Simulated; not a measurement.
Related cells compared by their lattice constants.

Cell A: ScAl3 (Cu3Au type, Pm-3m), 4 atoms in the cell, k-point mesh 12×12×12 on the run's own vectors.
```yaml
crystal:
  lattice:
    - [4.10691, 0.00000, 0.00000]
    - [0.00000, 4.10691, 0.00000]
    - [0.00000, 0.00000, 4.10691]
  atoms:
    - { symbol: Sc, position: [0.00000, 0.00000, 0.00000] }
    - { symbol: Al, position: [0.50000, 0.00000, 0.50000] }
    - { symbol: Al, position: [0.00000, 0.50000, 0.50000] }
    - { symbol: Al, position: [0.50000, 0.50000, 0.00000] }
```

Cell B: LiAl3 (Cu3Au type, Pm-3m), 4 atoms in the cell; this is a cell from a database of computed structures that this text hasn't matched to a measured one, k-point mesh 12×12×12 on the run's own vectors.
```
Al3Li
1.0
    4.02597     0.00000     0.00000
    0.00000     4.02597     0.00000
    0.00000     0.00000     4.02597
Li Al
1 3
Direct
  0.00000   0.00000   0.00000
  0.50000   0.50000   0.00000
  0.00000   0.50000   0.50000
  0.50000   0.00000   0.50000
```

Plane-wave PAW calculations with the program, its default PAW set. Each column's cells are at rest at that level. Cells are local rest points, mostly with their start's symmetry. The meshes named are those of the closing points. Distinct lengths of the conventional cell; for sheets those of the run's cell.

Values (Å):

```tsv
cell	PBE
A	4.107
B	4.026
```

With PBE the first length of A exceeds that of B by 0.081 Å.
